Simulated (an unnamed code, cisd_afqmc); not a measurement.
Species: HOF2, charge 1, singlet. A triplet may lie lower; no result for it is given here. HOF2+ (SMILES F[OH+]F).
B3LYP-D3(BJ)/def2-TZVP minimum from the unnamed code:
```xyz
4

F     -0.0223     1.1178    -0.2910
O      0.1853    -0.0026     0.5040
F     -0.0746    -1.1175    -0.2833
H     -0.6103     0.0182     1.1366
```
Charge +1, spin multiplicity 1.

Total energies in cc-pVDZ, 20 correlated electrons, 3 frozen orbitals. UHF or UKS for unpaired electrons; spin-orbit terms are left out. Correlated methods leave the cores frozen. No relativity. The Monte Carlo rows (phaseless AFQMC, CISD trial, step 0.005/hartree) carry one-sigma bars that omit the constraint's bias. Outlying blocks are dropped, and bars are widened where a walk drifts. Over all cases where full CI ran beside it in this data, AFQMC minus full CI had a median of +0.1 mEh and passed +0.4 mEh in a tenth of the cases. The restricted determinant of HF2O+ (F[OH+]F, singlet) is unstable towards broken spin symmetry in at least one set run.

| method | program | energy (Eh) | minus CCSDT(Q) (mEh) |
|---|---|---|---|
| HF | unnamed code | -273.63911 | 622.69 |
| MP2 | unnamed code | -274.22589 | 35.91 |
| CCSD | unnamed code | -274.24147 | 20.33 |
| CCSD(T) | unnamed code | -274.25842 | 3.38 |
| CCSDT(Q) | unnamed code | -274.26180 | 0.00 |
| AFQMC/CISD | cisd_afqmc | -274.2604 ± 0.0004 | 1.4 ± 0.4 |

Rough core times of the unnamed code's runs on a shared machine: CCSD(T) under 20 s, CCSDT(Q) 20 s.
